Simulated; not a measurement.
## hcp Os

These are PBE (PAW) values and carry that method's errors.

Settings: plane-wave cutoff 500 eV, 20×14×1 k mesh (along the axes of the cell as run), Fermi–Dirac smearing 0.1 eV, scalar-relativistic PAW data made under PBE.

Cell: relaxed at this level.

```
Property                               Result
----------------------------------  ---------
surface energy of the (10-10) face  4.46 J/m²
work function of the (10-10) face     4.57 eV
```

The slab of 12 atoms is relaxed and unreconstructed.

Spin–orbit coupling is not included.

Computed values are for the static lattice.

Computing time: around 21 core-minutes (rough).
